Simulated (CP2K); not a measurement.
# C4H5FO (SMILES CC1OC=C1F) at GFN1-xTB

What is the energy difference between two shapes of C4H5FO at GFN1-xTB? 

The results are computed with CP2K 2026.2.

3 further runs of the same task are left out: 1 that didn't finish, 2 set aside as unsound or not needed.

## (1) The molecule

The species is C4H5FO (11 atoms), meant as a singlet with charge 0. As SMILES, `CC1OC=C1F`. The shape comes from a force field and isn't a relaxed structure.

Bond lengths: C1–C2 1.530 Å, C2–O3 1.456 Å, O3–C4 1.212 Å, C2–C5 1.500 Å, C4–C5 1.346 Å, C5–F6 1.360 Å, C1–H7 1.052 Å, C1–H8 1.068 Å, C1–H9 1.171 Å, C2–H10 1.106 Å, C4–H11 1.109 Å. Some angles: C1–C2–O3 110.8°, C1–C2–C5 120.4°, O3–C2–C5 81.9°, C2–O3–C4 93.3°, O3–C4–C5 98.4°, C2–C5–C4 86.1°, C2–C5–F6 135.0°, C4–C5–F6 138.8°, C1–C2–H10 110.6°, O3–C2–H10 113.1°.

## (2) Energy and gradient at GFN1-xTB

The input, qs.inp:

```
&FORCE_EVAL
 METHOD Quickstep
 &DFT
  CHARGE 0
  MULTIPLICITY 1
  ! Quickstep
  &QS
   METHOD XTB
   EPS_DEFAULT 1.0E-10
   &XTB
    GFN_TYPE 1
    CHECK_ATOMIC_CHARGES F
   &END XTB
  &END QS
  &POISSON
   PERIODIC NONE
   POISSON_SOLVER ANALYTIC
  &END POISSON
  &SCF
   SCF_GUESS ATOMIC
   EPS_SCF 1.0E-07
   MAX_SCF 50
   &OT ON
    MINIMIZER DIIS
    PRECONDITIONER FULL_ALL
   &END OT
   &OUTER_SCF
    EPS_SCF 1.0E-07
    MAX_SCF 10
   &END OUTER_SCF
  &END SCF
  ! extra output
  &PRINT
   &MOMENTS
    PERIODIC F
    REFERENCE COM
    MAX_MOMENT 1
   &END MOMENTS
   &MO_CUBES
    NLUMO 3
    NHOMO -1
    WRITE_CUBE F
   &END MO_CUBES
   &HIRSHFELD OFF
   &END HIRSHFELD
  &END PRINT
 &END DFT
 ! structure
 &SUBSYS
  ! vacuum box
  &CELL
   ABC [angstrom] 18.9 18.8 20.7
   PERIODIC NONE
  &END CELL
  &COORD
   SCALED T
   C    0.50942857   0.45953989   0.57981159
   C    0.52769312   0.49141755   0.51389372
   O    0.53268254   0.43604521   0.46495652
   C    0.48900000   0.46398138   0.43039614
   C    0.47016931   0.51754521   0.46993237
   F    0.42416402   0.57315160   0.47079227
   H    0.55227513   0.43235904   0.60081643
   H    0.46345503   0.42684840   0.57562802
   H    0.49323280   0.50593351   0.61453623
   H    0.57583598   0.52463032   0.51715459
   H    0.46116402   0.44824202   0.38546377
  &END COORD
 &END SUBSYS
 ! extra output
 &PRINT
  &FORCES ON
  &END FORCES
 &END PRINT
&END FORCE_EVAL
&GLOBAL
 PROJECT_NAME qs
 RUN_TYPE ENERGY_FORCE
 PRINT_LEVEL MEDIUM
&END GLOBAL
```

Launch:

```sh
$ OMP_NUM_THREADS=1 cp2k.psmp -i qs.inp > qs.out 2>&1
```

Standard output, shortened:

```text
CP2K| version string:                                       CP2K version 2026.2
[...]
 GLOBAL| Method name                                                        CP2K
[...]
 GLOBAL| Run type                                                   ENERGY_FORCE
[...]
                             - Atoms:                                         11
[...]
                             - Spherical basis functions:                     34
[...]
 Number of electrons:                                                         34
[...]
     1 OT DIIS     0.15E+00    0.0     0.06516035       -20.7777135113 -2.08E+01
[...]
    12 OT DIIS     0.15E+00    0.0     0.00000009       -20.8898699357 -2.63E-12
  *** SCF run converged in    12 steps ***
[...]
 TB_DIPOLE| Moment [Debye]          0.89462861      -0.63256351       0.88131129
 TB_DIPOLE| Derivative [a.u.]       0.00000000       0.00000000       0.00000000
[...]
 ENERGY| Total FORCE_EVAL ( QS ) energy [hartree]            -20.889869935658616
 FORCES| Atomic forces [hartree/bohr]
 FORCES|   Atom     x               y               z               |f|
 FORCES|      1 -2.51381666E-02  5.69606716E-02  1.05164572E-02   6.31430234E-02
 FORCES|      2  1.31308914E-03  1.90980539E-03  2.11889754E-02   2.13153522E-02
 FORCES|      3  1.55369399E-01 -1.01157435E-01  9.62132273E-02   2.08876667E-01
 FORCES|      4 -1.67185768E-01  1.02305320E-01 -1.06709810E-01   2.23169091E-01
 FORCES|      5 -1.54857277E-02  1.64989580E-02 -7.02097209E-03   2.36921385E-02
 FORCES|      6  1.12430980E-02 -7.06401261E-03  6.79654143E-04   1.32954676E-02
 FORCES|      7  1.92817744E-02 -1.33075595E-02  7.45206086E-03   2.45847753E-02
 FORCES|      8 -9.03074199E-03 -1.20256088E-02 -1.26459229E-03   1.50920099E-02
 FORCES|      9  1.25089844E-02 -2.73836129E-02 -2.43725085E-02   3.87344306E-02
 FORCES|     10 -3.49913482E-03 -7.33220670E-03 -5.07447076E-03   9.57890667E-03
 FORCES|     11  2.06231937E-02 -9.40431958E-03  8.39197862E-03   2.41698707E-02
 FORCES| Sum     4.54497551E-16  3.64291930E-17 -2.30718222E-16
 FORCES| Total atomic force                                       5.11004900E-16
[...]
```

Run time: 0.47 s. Hardware: 1 thread of Arm Neoverse V1, shared host.

## (3) The distorted shape

The input, qs.inp:

```
&GLOBAL
  PROJECT_NAME qs
  RUN_TYPE ENERGY_FORCE
  PRINT_LEVEL MEDIUM
&END GLOBAL
&FORCE_EVAL
  METHOD Quickstep
  &DFT
    ! Quickstep
    &QS
      METHOD XTB
      EPS_DEFAULT 1.0E-10
      &XTB
        GFN_TYPE 1
        CHECK_ATOMIC_CHARGES F
      &END XTB
    &END QS
    ! cluster boundary conditions
    &POISSON
      PERIODIC NONE
      POISSON_SOLVER ANALYTIC
    &END POISSON
    &SCF
      SCF_GUESS ATOMIC
      EPS_SCF 1.0E-07
      MAX_SCF 50
      &OT
        MINIMIZER DIIS
        PRECONDITIONER FULL_ALL
      &END OT
      &OUTER_SCF
        EPS_SCF 1.0E-07
        MAX_SCF 10
      &END OUTER_SCF
    &END SCF
    &PRINT
      &MOMENTS
        PERIODIC F
        REFERENCE COM
        MAX_MOMENT 1
      &END MOMENTS
      &MO_CUBES
        NLUMO 3
        NHOMO -1
        WRITE_CUBE F
      &END MO_CUBES
      &HIRSHFELD OFF
      &END HIRSHFELD
    &END PRINT
  &END DFT
  ! atoms, cell and kinds
  &SUBSYS
    ! box in angstrom
    &CELL
      ABC 18.9 18.7 20.7
      PERIODIC NONE
    &END CELL
    &COORD
      SCALED T
      C    0.51873437   0.45397412   0.57829215
      C    0.53289008   0.47785166   0.51574539
      O    0.52539590   0.43588861   0.46401534
      C    0.48242770   0.45962989   0.44131819
      C    0.46955251   0.51144289   0.47737587
      F    0.42384357   0.57300679   0.46718056
      H    0.55458468   0.42719246   0.60768345
      H    0.45830796   0.42699321   0.56944341
      H    0.48879003   0.50457904   0.61447490
      H    0.57615643   0.52639203   0.51947457
      H    0.45792019   0.45837444   0.38552510
    &END COORD
  &END SUBSYS
  ! extra output
  &PRINT
    &FORCES ON
    &END FORCES
  &END PRINT
&END FORCE_EVAL
```

Launch:

```sh
$ OMP_NUM_THREADS=1 cp2k.psmp qs.inp > qs.out
```

Standard output, shortened:

```text
CP2K| version string:                                       CP2K version 2026.2
[...]
 GLOBAL| Method name                                                        CP2K
[...]
 GLOBAL| Run type                                                   ENERGY_FORCE
[...]
                             - Atoms:                                         11
[...]
                             - Spherical basis functions:                     34
[...]
 Number of electrons:                                                         34
[...]
     1 OT DIIS     0.15E+00    0.0     0.07035784       -20.5095219231 -2.05E+01
[...]
    14 OT DIIS     0.15E+00    0.0     0.00000005       -20.6250196322 -8.24E-13
  *** SCF run converged in    14 steps ***
[...]
 TB_DIPOLE| Moment [Debye]          1.85963351      -2.01239660       1.28128744
 TB_DIPOLE| Derivative [a.u.]       0.00000000       0.00000000       0.00000000
[...]
 ENERGY| Total FORCE_EVAL ( QS ) energy [hartree]            -20.625019632170485
 FORCES| Atomic forces [hartree/bohr]
 FORCES|   Atom     x               y               z               |f|
 FORCES|      1 -1.59344476E-01  1.76302315E-02  7.87456956E-02   1.78612350E-01
 FORCES|      2  3.11629806E-02  1.69713412E-01  1.75244292E-02   1.73438402E-01
 FORCES|      3  5.96752635E-01 -4.40632185E-01  2.33239175E-01   7.77605905E-01
 FORCES|      4 -5.39162084E-01  2.51988578E-01 -4.46806438E-01   7.44197547E-01
 FORCES|      5 -8.81754196E-02  1.67593247E-01  8.12940765E-02   2.06085245E-01
 FORCES|      6  2.47721805E-02 -2.75585425E-02  1.97689645E-02   4.19993589E-02
 FORCES|      7  1.94392955E-02 -2.09984895E-02  1.28170582E-02   3.13544215E-02
 FORCES|      8  6.10437661E-02  1.55711264E-04  1.98658121E-02   6.41951409E-02
 FORCES|      9  4.63550688E-02 -4.50404166E-02 -4.32395662E-02   7.77630479E-02
 FORCES|     10 -1.88710368E-02 -4.92715887E-02 -2.27619176E-02   5.74622518E-02
 FORCES|     11  2.60270897E-02 -2.35799582E-02  4.95527106E-02   6.07362738E-02
 FORCES| Sum     7.18175519E-16  4.02455846E-16 -4.30211422E-16
 FORCES| Total atomic force                                       9.28885705E-16
[...]
```

Wall time 0.47 s (1 thread of Arm Neoverse V1, shared host).

## (4) Outcome

At GFN1-xTB:

| quantity | value |
| --- | --- |
| first shape: total energy | -20.88987 Eh |
| first shape: dipole moment (from atomic charges alone) | 1.41 D |
| first shape: HOMO energy | -10.68 eV |
| first shape: dispersion energy | -8.35 kJ/mol |
| first shape: largest force on an atom | 11.476 eV/Å |
| distorted shape: total energy | -20.62502 Eh |
| distorted shape: dipole moment (from atomic charges alone) | 3.02 D |
| distorted shape: HOMO energy | -10.26 eV |
| distorted shape: dispersion energy | -8.24 kJ/mol |
| distorted shape: largest force on an atom | 39.986 eV/Å |
| energy change with the atoms displaced | 7.207 eV |

With the atoms displaced the energy rises by 7.21 eV (166 kcal/mol). The first shape isn't relaxed at this level, so the change isn't measured from a minimum. The dipole (first shape) comes from point charges on the atoms alone, without atomic dipoles, so it is partial. The dipole (distorted shape) comes from point charges on the atoms alone, without atomic dipoles, so it is partial.
